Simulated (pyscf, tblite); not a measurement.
**Routes from HF + F–Si•(F)–F**

Candidate steps break at most two bonds and form at most two. Each was searched with GFN2-xTB (tblite) first. PySCF, gas phase, ωB97X-D3(BJ)/def2-SVP geometries. Energies: ωB97M-D3(BJ)/def2-TZVP, kJ/mol, from the separated reactants, doublet surface.

```
products                           type   ΔE‡      ΔE  ΔG‡ 298 K  ΔG‡ 900 K  ν‡ (cm⁻¹)
-----------------  --------------------  ----  ------  ---------  ---------  ---------
F–Si(F)(F)–F + H•         atom transfer  65.9  -113.9       94.7      173.7       934i
F–Si•(F)–F + HF    four-centre exchange  85.2     0.0      122.9      208.3       540i
```

Candidates for which no direct saddle was found, with how the search ended (this doesn't prove that none exists):
- F–F + F–SiH•–F: the tries ended differently, one with no maximum along the driven path and another with a saddle search that did not converge

Plain bond fissions and candidates not yet searched are not listed, and one of them may be faster. Each barrier is that of the saddle found; lower ones may exist.
